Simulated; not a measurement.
Reactions of C$_{2}$H$_{4}$FNO, SMILES `OC=NCF`.

Program: an electronic-structure code. Geometries: PBE0-D4/def2-TZVP. ΔE: electronic, gas phase. CCSD(T)/CBS is the MP2 limit (def2-TZVPP, def2-QZVPP) plus CCSD(T) − MP2 in def2-TZVPP, frozen cores. This one scheme is used for every species. Double bonds are as drawn, so ΔE can hold a change between cis and trans. DFT in def2-TZVPP. Each species was taken in one conformer, which may not be the lowest.

```
                            reaction  r2SCAN-D4 (kcal/mol)  ωB97M-V (kcal/mol)
              `O/C=N/CF` → `FC1NCO1`                  19.5                17.2
           `O/C=N/CF` → `C/N=C(/O)F`                  -4.1                -3.4
             `O/C=N/CF` → `OC/N=C\F`                   9.6                 9.0
           `O/C=N/CF` → `N/C(O)=C\F`                  10.8                10.4
            `O/C=N/CF` → `NC1(F)CO1`                  15.3                14.8
`O/C=N/CF` + HCl → `FC/N=C/Cl` + H₂O                   8.8                 8.8
```

Q: Give the CCSD(T)/CBS values in the same order. (An estimate is asked.)

A: The calculation gave: 18.2, -2.5, 8.5, 10.4, 16.2, 7.0 kcal/mol.

Largest T1 diagnostic: 0.013, for `O/C=N/CF`.

Wall-clock times of runs on species here: PBE0-D4/def2-TZVP vibrational analysis (8 runs), 0.8 s to 2.6 min each. They ran on 2 to 4 threads of Arm Neoverse V1 (where recorded). Some shared hosts; development build.
